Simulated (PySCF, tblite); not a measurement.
# C₂H₃N₃: protonation, NMR shifts

Aim: compute the protonation, NMR shifts of C₂H₃N₃ (`c1cn[nH]n1`).

Computed with tblite 0.8.0 and PySCF 2.14.0 and routines of our own; the level stands in each step. Atoms count from 0.

## 1. The starting structure

8 atoms, charge 0, multiplicity 1; geometry from: start built from the parent or by distance geometry.

## 2. Relaxing the molecule with GFN2-xTB

Job settings and geometry (Å):

```
{"job": {"kind": "relax", "xc": "GFN2-xTB", "basis": "xTB"}, "charge": 0, "multiplicity": 1}
C     -0.788300    -0.582300     0.248700
C     -0.716500     0.729300    -0.219300
N      0.644800     0.950800    -0.368900
N      1.305500    -0.112200    -0.070000
N      0.460300    -1.075300     0.344800
H     -1.722700    -1.109000     0.491100
H     -1.524000     1.415100    -0.384800
H      2.359000    -0.197500    -0.090800
```

Started as:

```console
$ OMP_NUM_THREADS=1 python redox_run.py task.json out
```

This one command runs all jobs of the session in turn.

Output:

```text
step      E/eV     max force
  0    -395.20005    3.165
  1    -395.46433    1.785
  2    -395.58484    1.205
  3    -395.63799    0.516
  4    -395.64635    0.267
  5    -395.65012    0.245
  6    -395.65470    0.247
  7    -395.66103    0.228
  8    -395.66347    0.106
  9    -395.66394    0.037
 10    -395.66400    0.024
 11    -395.66402    0.014
 12    -395.66403    0.009
```

Step by step:

| step | energy from step 0 (eV) | largest force (eV/Å) |
| --- | --- | --- |
| 0 | 0.0000 | 3.1653 |
| 1 | -0.2643 | 1.7846 |
| 2 | -0.3848 | 1.2050 |
| 3 | -0.4379 | 0.5164 |
| 4 | -0.4463 | 0.2674 |
| 5 | -0.4501 | 0.2451 |
| 6 | -0.4547 | 0.2470 |
| 7 | -0.4610 | 0.2285 |
| 8 | -0.4634 | 0.1058 |
| 9 | -0.4639 | 0.0371 |
| 10 | -0.4640 | 0.0243 |
| 11 | -0.4640 | 0.0136 |
| 12 | -0.4640 | 0.0087 |

Distances of close pairs at the start and the end, largest changes first:

| bond | before (Å) | after (Å) | change (Å) |
| --- | --- | --- | --- |
| C1–N2 | 1.387 | 1.323 | -0.065 |
| N3–H7 | 1.057 | 1.009 | -0.048 |
| N3–N4 | 1.347 | 1.312 | -0.035 |
| C0–H5 | 1.100 | 1.069 | -0.030 |
| N2–N3 | 1.287 | 1.312 | +0.025 |
| C0–N4 | 1.346 | 1.322 | -0.023 |
| C0–C1 | 1.394 | 1.402 | +0.007 |
| C1–H6 | 1.072 | 1.069 | -0.003 |

The final coordinates are the input of the step that follows.

## 3. Vibrational analysis with GFN2-xTB

Job settings and geometry (Å):

```
{"job": {"kind": "ir", "xc": "GFN2-xTB", "basis": "xTB"}, "charge": 0, "multiplicity": 1}
C     -0.771491    -0.591638     0.250453
C     -0.668472     0.727633    -0.211250
N      0.613403     0.998824    -0.390955
N      1.229287    -0.108828    -0.050639
N      0.450210    -1.089746     0.339989
H     -1.636142    -1.166355     0.507046
H     -1.431913     1.450044    -0.408815
H      2.233232    -0.201109    -0.084959
```

Output:

```text
mode    cm-1     km/mol
  1     601.5     13.70
  2     647.8      0.00
  3     696.0     64.23
  4     837.2     12.40
  5     847.3      0.00
  6     925.3     29.65
  7     938.3     12.59
  8    1058.6      0.27
  9    1076.8     33.34
 10    1142.4     42.92
 11    1178.3     27.40
 12    1328.3      0.04
 13    1347.5     30.73
 14    1383.0      0.87
 15    1495.8     32.26
 16    3194.3      7.90
 17    3204.4     17.62
 18    3448.4     24.89
ZPE 151.634  H(298)-E 163.563  G(298)-E 84.686 kJ/mol  S 264.55 J/(mol K)
```

The strongest bands and the atoms that carry them (share of the mass-weighted mode):

| cm⁻¹ | km/mol | atoms |
| --- | --- | --- |
| 696 | 64.2 | H7 56 %, N2 16 %, N4 16 % |
| 925 | 29.6 | C0 29 %, C1 29 %, N4 15 %, N2 15 % |
| 1077 | 33.3 | H5 34 %, H6 33 %, H7 11 % |
| 1142 | 42.9 | N3 37 %, N2 24 %, N4 23 % |
| 1178 | 27.4 | H7 60 % |
| 1348 | 30.7 | N3 49 %, H7 16 %, N4 15 %, N2 15 % |
| 1496 | 32.3 | C0 26 %, C1 26 %, N4 20 %, N2 20 % |
| 3448 | 24.9 | H7 94 % |

## 4. Relaxing the molecule at PBE0-D3(BJ)/def2-SVP

Settings changed since step 3:

```diff
@@ -1,2 +1,2 @@
-{"job": {"kind": "ir", "xc": "GFN2-xTB", "basis": "xTB"}, "charge": 0, "multiplicity": 1}
+{"job": {"xc": "PBE0", "basis": "def2-SVP", "d3": "d3bj", "grid": 1, "kind": "geom"}, "charge": 0, "multiplicity": 1}
 C     -0.771491    -0.591638     0.250453
```

Output:

```text
step   0  E = -241.78843281  max force = 0.017835
step   1  E = -241.78933882  max force = 0.006426
step   2  E = -241.78936830  max force = 0.000640
step   3  E = -241.78936879  max force = 0.000076
optimisation converged
```

Wall time 8.3 s (1 thread of Arm Neoverse V2, shared host).

Relaxation path:

| step | energy from step 0 (eV) | largest force component (eV/Å) |
| --- | --- | --- |
| 0 | 0.0000 | 0.9171 |
| 1 | -0.0247 | 0.3304 |
| 2 | -0.0255 | 0.0329 |
| 3 | -0.0255 | 0.0039 |

Distances of close pairs at the start and the end, largest changes first:

| bond | before (Å) | after (Å) | change (Å) |
| --- | --- | --- | --- |
| C0–H5 | 1.069 | 1.088 | +0.018 |
| C1–H6 | 1.069 | 1.088 | +0.018 |
| C0–N4 | 1.322 | 1.329 | +0.007 |
| C1–N2 | 1.323 | 1.329 | +0.007 |
| C0–C1 | 1.402 | 1.407 | +0.005 |
| N3–H7 | 1.009 | 1.013 | +0.005 |
| N2–N3 | 1.312 | 1.312 | -0.000 |
| N3–N4 | 1.312 | 1.312 | -0.000 |

The end geometry stands in the next job.

| at the end point | value |
| --- | --- |
| point group (found at 0.08 Å tolerance) | C2v |
| rotational constants (GHz, main isotopes) | 10.370, 9.921, 5.070 |
| dipole moment (D) | 0.06 |

## 5. Harmonic vibrations (C2H3N3): PBE0-D3(BJ)/def2-SVP

Job settings and geometry (Å):

```
{"job": {"xc": "PBE0", "basis": "def2-SVP", "d3": "d3bj", "grid": 2, "kind": "hessian"}, "charge": 0, "multiplicity": 1}
C     -0.767552    -0.592220     0.258566
C     -0.664103     0.733878    -0.199452
N      0.621645     1.006049    -0.397207
N      1.220676    -0.113750    -0.067101
N      0.456922    -1.103522     0.331293
H     -1.642218    -1.179519     0.528939
H     -1.434952     1.477364    -0.389260
H      2.228433    -0.209451    -0.116244
```

Output:

```text
coarse grid: 7224 points
cycle   1  E = -241.7305067796  dE =  1.021e+00  |g| = 3.835e-01  |ddm| = 3.281e+00
cycle   2  E = -241.6883453218  dE =  4.216e-02  |g| = 6.009e-01  |ddm| = 8.659e-01
cycle   3  E = -241.7645271393  dE = -7.618e-02  |g| = 6.265e-02  |ddm| = 5.157e-01
cycle   4  E = -241.7650527451  dE = -5.256e-04  |g| = 4.196e-02  |ddm| = 9.089e-02
cycle   5  E = -241.7654535849  dE = -4.008e-04  |g| = 7.127e-03  |ddm| = 3.676e-02
cycle   6  E = -241.7654637513  dE = -1.017e-05  |g| = 1.680e-03  |ddm| = 7.025e-03
cycle   7  E = -241.7654644562  dE = -7.049e-07  |g| = 2.785e-04  |ddm| = 1.762e-03
final grid: 71512 points
cycle   8  E = -241.7893811019  dE = -1.615e-05  |g| = 5.021e-03  |ddm| = 1.591e-02
cycle   9  E = -241.7893804662  dE =  6.357e-07  |g| = 5.446e-03  |ddm| = 9.655e-03
cycle  10  E = -241.7893870216  dE = -6.555e-06  |g| = 1.324e-03  |ddm| = 5.266e-03
cycle  11  E = -241.7893874588  dE = -4.372e-07  |g| = 1.717e-04  |ddm| = 1.321e-03
cycle  12  E = -241.7893874647  dE = -5.842e-09  |g| = 4.688e-05  |ddm| = 1.380e-04
cycle  13  E = -241.7893874650  dE = -2.925e-10  |g| = 3.117e-05  |ddm| = 6.161e-05
cycle  14  E = -241.7893874652  dE = -2.038e-10  |g| = 7.148e-06  |ddm| = 2.958e-05
cycle  15  E = -241.7893874652  dE = -1.307e-11  |g| = 1.137e-06  |ddm| = 5.800e-06
converged SCF energy = -241.7893874652

mode    cm-1
  1     640.1
  2     694.2
  3     749.0
  4     851.8
  5     916.7
  6     975.6
  7    1004.1
  8    1094.2
  9    1163.1
 10    1243.4
 11    1310.7
 12    1352.8
 13    1460.0
 14    1476.3
 15    1577.7
 16    3286.4
 17    3302.4
 18    3679.4
ZPE 160.167  H(298)-E 171.748  G(298)-E 93.312 kJ/mol  S 263.08 J/(mol K)
```

It took 70 s on 1 thread of Arm Neoverse V2, shared host; peak memory 1.3 GiB.

Zero-point energy 160.17 kJ/mol (xTB gave 151.63).

## 6. Single point (C2H3N3): wB97X-D3(BJ)/def2-TZVP

Geometry: PBE0-D3(BJ)/def2-SVP.

Settings changed since step 5:

```diff
@@ -1,2 +1,2 @@
-{"job": {"xc": "PBE0", "basis": "def2-SVP", "d3": "d3bj", "grid": 2, "kind": "hessian"}, "charge": 0, "multiplicity": 1}
+{"job": {"kind": "sp", "xc": "wB97X", "basis": "def2-TZVP", "d3": "d3bj", "grid": 2}, "charge": 0, "multiplicity": 1}
 C     -0.767552    -0.592220     0.258566
```

Output:

```text
coarse grid: 7224 points
cycle   1  E = -242.3755446638  dE =  1.235e+00  |g| = 4.457e-01  |ddm| = 2.337e+00
cycle   2  E = -242.3855787135  dE = -1.003e-02  |g| = 4.571e-01  |ddm| = 4.941e-01
cycle   3  E = -242.4214924007  dE = -3.591e-02  |g| = 4.790e-02  |ddm| = 2.151e-01
cycle   4  E = -242.4220277689  dE = -5.354e-04  |g| = 2.089e-02  |ddm| = 8.246e-02
cycle   5  E = -242.4221348712  dE = -1.071e-04  |g| = 9.274e-03  |ddm| = 3.332e-02
cycle   6  E = -242.4221595986  dE = -2.473e-05  |g| = 2.070e-03  |ddm| = 1.516e-02
cycle   7  E = -242.4221621877  dE = -2.589e-06  |g| = 9.950e-04  |ddm| = 6.233e-03
final grid: 71512 points
cycle   8  E = -242.4055033482  dE = -3.196e-05  |g| = 1.787e-03  |ddm| = 3.220e-02
cycle   9  E = -242.4055041045  dE = -7.563e-07  |g| = 1.083e-03  |ddm| = 3.508e-03
cycle  10  E = -242.4055043204  dE = -2.159e-07  |g| = 4.287e-04  |ddm| = 7.667e-04
cycle  11  E = -242.4055043799  dE = -5.949e-08  |g| = 1.839e-04  |ddm| = 4.549e-04
cycle  12  E = -242.4055043905  dE = -1.063e-08  |g| = 4.754e-05  |ddm| = 1.739e-04
cycle  13  E = -242.4055043929  dE = -2.389e-09  |g| = 1.823e-05  |ddm| = 1.123e-04
converged SCF energy = -242.4055043929
```

It took 6.7 s on 1 thread of Arm Neoverse V2, shared host; peak memory 0.62 GiB.

## 7. Relaxing the molecule with GFN2-xTB

This step treats C₂H₄N₃+, `c1c[nH+][nH]n1`.

Job settings and geometry (Å):

```
{"job": {"kind": "relax", "xc": "GFN2-xTB", "basis": "xTB"}, "charge": 1, "multiplicity": 1}
C     -0.751300    -0.598300     0.253300
C     -0.674800     0.742500    -0.222500
N      0.639100     0.998400    -0.394000
N      1.218200    -0.099100    -0.087700
N      0.453700    -1.107400     0.342600
H     -1.653200    -1.181200     0.520200
H     -1.434500     1.483200    -0.400300
H      2.239900    -0.200400    -0.111200
H      1.071000     1.859800    -0.781900
```

Output:

```text
step      E/eV     max force
  0    -397.00953    4.642
  1    -397.23796    1.704
  2    -397.29963    0.993
  3    -397.32549    0.390
  4    -397.33304    0.219
  5    -397.33597    0.135
  6    -397.33704    0.117
  7    -397.33805    0.098
  8    -397.33858    0.099
  9    -397.33912    0.074
 10    -397.33947    0.047
 11    -397.33961    0.030
 12    -397.33965    0.018
 13    -397.33968    0.017
 14    -397.33972    0.021
 15    -397.33978    0.027
 16    -397.33982    0.024
 17    -397.33985    0.014
 18    -397.33987    0.009
```

The steps of the relaxation:

| step | energy from step 0 (eV) | largest force (eV/Å) |
| --- | --- | --- |
| 0 | 0.0000 | 4.6418 |
| 1 | -0.2284 | 1.7036 |
| 2 | -0.2901 | 0.9930 |
| 3 | -0.3160 | 0.3902 |
| 4 | -0.3235 | 0.2191 |
| 5 | -0.3264 | 0.1353 |
| 6 | -0.3275 | 0.1166 |
| 7 | -0.3285 | 0.0981 |
| 8 | -0.3290 | 0.0994 |
| 9 | -0.3296 | 0.0738 |
| 10 | -0.3299 | 0.0468 |
| 11 | -0.3301 | 0.0303 |
| 12 | -0.3301 | 0.0176 |
| 13 | -0.3302 | 0.0170 |
| 14 | -0.3302 | 0.0205 |
| 15 | -0.3303 | 0.0270 |
| 16 | -0.3303 | 0.0236 |
| 17 | -0.3303 | 0.0142 |
| 18 | -0.3303 | 0.0092 |

Close pairs (by a distance rule), those that changed most:

| bond | before (Å) | after (Å) | change (Å) |
| --- | --- | --- | --- |
| N2–N3 | 1.278 | 1.341 | +0.063 |
| N3–N4 | 1.337 | 1.280 | -0.057 |
| C0–H5 | 1.107 | 1.072 | -0.035 |
| C0–C1 | 1.425 | 1.395 | -0.029 |
| N2–H8 | 1.039 | 1.016 | -0.023 |
| C1–N2 | 1.350 | 1.333 | -0.016 |
| C0–N4 | 1.311 | 1.324 | +0.013 |
| N3–H7 | 1.027 | 1.018 | -0.009 |

The next job starts from the end point, and lists it.

## 8. Infrared spectrum with GFN2-xTB

Job settings and geometry (Å):

```
{"job": {"kind": "ir", "xc": "GFN2-xTB", "basis": "xTB"}, "charge": 1, "multiplicity": 1}
C     -0.764659    -0.565347     0.245291
C     -0.694496     0.748258    -0.220003
N      0.603338     0.988040    -0.409001
N      1.264707    -0.128277    -0.071348
N      0.465630    -1.050078     0.315507
H     -1.619545    -1.150902     0.519761
H     -1.469064     1.465991    -0.408644
H      2.274461    -0.248610    -0.109423
H      1.047628     1.838366    -0.743671
```

Output:

```text
mode    cm-1     km/mol
  1     594.7      2.31
  2     627.8      9.48
  3     662.9      1.06
  4     699.7    219.32
  5     840.3     30.87
  6     875.0      7.45
  7     885.2     16.72
  8     909.2      8.12
  9    1022.6     35.00
 10    1050.2     62.72
 11    1085.1     24.64
 12    1151.4     41.86
 13    1197.6      9.64
 14    1290.2     41.85
 15    1335.4     17.39
 16    1413.9      2.91
 17    1468.0      1.39
 18    3166.4     43.31
 19    3187.2     52.88
 20    3328.1    166.98
 21    3349.2    193.21
ZPE 180.277  H(298)-E 192.681  G(298)-E 111.239 kJ/mol  S 273.16 J/(mol K)
```

Which atoms move in the most intense modes:

| cm⁻¹ | km/mol | atoms |
| --- | --- | --- |
| 700 | 219.3 | H8 58 %, H7 23 %, N2 15 % |
| 1050 | 62.7 | H5 59 %, H8 14 % |
| 1151 | 41.9 | H7 51 %, H5 12 % |
| 1290 | 41.9 | N3 23 %, N4 22 %, C1 18 %, C0 15 % |
| 3166 | 43.3 | H6 83 % |
| 3187 | 52.9 | H5 82 % |
| 3328 | 167.0 | H7 85 % |
| 3349 | 193.2 | H8 85 % |

## 9. Optimising the geometry at PBE0-D3(BJ)/def2-SVP

This step treats C₂H₄N₃+, `c1c[nH+][nH]n1`.

Settings changed since step 8:

```diff
@@ -1,2 +1,2 @@
-{"job": {"kind": "ir", "xc": "GFN2-xTB", "basis": "xTB"}, "charge": 1, "multiplicity": 1}
+{"job": {"xc": "PBE0", "basis": "def2-SVP", "d3": "d3bj", "grid": 1, "kind": "geom"}, "charge": 1, "multiplicity": 1}
 C     -0.764659    -0.565347     0.245291
```

Output:

```text
step   0  E = -242.11964773  max force = 0.010998
step   1  E = -242.12063415  max force = 0.003646
step   2  E = -242.12067533  max force = 0.000282
step   3  E = -242.12067574  max force = 0.000149
optimisation converged
```

Wall time 9.5 s (1 thread of Arm Neoverse V2, shared host).

Along the way:

| step | energy from step 0 (eV) | largest force component (eV/Å) |
| --- | --- | --- |
| 0 | 0.0000 | 0.5655 |
| 1 | -0.0268 | 0.1875 |
| 2 | -0.0280 | 0.0145 |
| 3 | -0.0280 | 0.0077 |

Close pairs (by a distance rule), those that changed most:

| bond | before (Å) | after (Å) | change (Å) |
| --- | --- | --- | --- |
| C0–H5 | 1.072 | 1.089 | +0.017 |
| C1–H6 | 1.073 | 1.089 | +0.017 |
| N2–N3 | 1.341 | 1.328 | -0.013 |
| C0–N4 | 1.324 | 1.335 | +0.011 |
| N3–N4 | 1.280 | 1.285 | +0.006 |
| N2–H8 | 1.016 | 1.022 | +0.005 |
| N3–H7 | 1.018 | 1.022 | +0.005 |
| C1–N2 | 1.333 | 1.335 | +0.002 |

The final coordinates are the input of the step that follows.

| at the end point | value |
| --- | --- |
| point group (found at 0.08 Å tolerance) | Cs |
| rotational constants (GHz, main isotopes) | 9.821, 9.578, 4.849 |

## 10. Harmonic vibrations (C2H4N3+, c1c[nH+][nH]n1): PBE0-D3(BJ)/def2-SVP

Job settings and geometry (Å):

```
{"job": {"xc": "PBE0", "basis": "def2-SVP", "d3": "d3bj", "grid": 2, "kind": "hessian"}, "charge": 1, "multiplicity": 1}
C     -0.763261    -0.576358     0.240973
C     -0.702495     0.747982    -0.196487
N      0.596567     0.985025    -0.393358
N      1.257974    -0.126791    -0.092806
N      0.475029    -1.072182     0.288303
H     -1.629922    -1.174746     0.516414
H     -1.467966     1.502291    -0.373910
H      2.273992    -0.219793    -0.155388
H      1.066698     1.833303    -0.714152
```

Output:

```text
coarse grid: 7840 points
cycle   1  E = -242.0238589706  dE =  1.439e+00  |g| = 5.331e-01  |ddm| = 3.326e+00
cycle   2  E = -241.8827247496  dE =  1.411e-01  |g| = 9.808e-01  |ddm| = 1.442e+00
cycle   3  E = -242.0974292332  dE = -2.147e-01  |g| = 6.003e-02  |ddm| = 8.776e-01
cycle   4  E = -242.0978852807  dE = -4.560e-04  |g| = 4.164e-02  |ddm| = 8.168e-02
cycle   5  E = -242.0982175689  dE = -3.323e-04  |g| = 1.440e-02  |ddm| = 4.350e-02
cycle   6  E = -242.0982625561  dE = -4.499e-05  |g| = 4.026e-03  |ddm| = 1.492e-02
cycle   7  E = -242.0982663845  dE = -3.828e-06  |g| = 1.080e-03  |ddm| = 4.234e-03
final grid: 76880 points
cycle   8  E = -242.1206816485  dE = -1.777e-05  |g| = 5.671e-03  |ddm| = 1.638e-02
cycle   9  E = -242.1206791413  dE =  2.507e-06  |g| = 6.690e-03  |ddm| = 1.057e-02
cycle  10  E = -242.1206889634  dE = -9.822e-06  |g| = 1.529e-03  |ddm| = 6.195e-03
cycle  11  E = -242.1206895584  dE = -5.950e-07  |g| = 2.369e-04  |ddm| = 1.543e-03
cycle  12  E = -242.1206895689  dE = -1.051e-08  |g| = 8.360e-05  |ddm| = 1.962e-04
cycle  13  E = -242.1206895704  dE = -1.432e-09  |g| = 1.814e-05  |ddm| = 6.618e-05
cycle  14  E = -242.1206895704  dE = -6.412e-11  |g| = 4.510e-06  |ddm| = 1.741e-05
converged SCF energy = -242.1206895704

mode    cm-1
  1     590.9
  2     648.0
  3     678.3
  4     709.6
  5     861.2
  6     951.9
  7     952.2
  8     995.3
  9    1090.5
 10    1133.6
 11    1190.2
 12    1274.7
 13    1328.0
 14    1432.5
 15    1506.5
 16    1529.9
 17    1601.3
 18    3298.0
 19    3311.5
 20    3581.8
 21    3594.9
ZPE 192.963  H(298)-E 205.047  G(298)-E 124.001 kJ/mol  S 271.83 J/(mol K)
```

Run time: 90 s. Hardware: 1 thread of Arm Neoverse V2, shared host; peak memory 1.3 GiB.

Zero-point energy 192.96 kJ/mol (xTB gave 180.28).

[end of part 1 of 4]
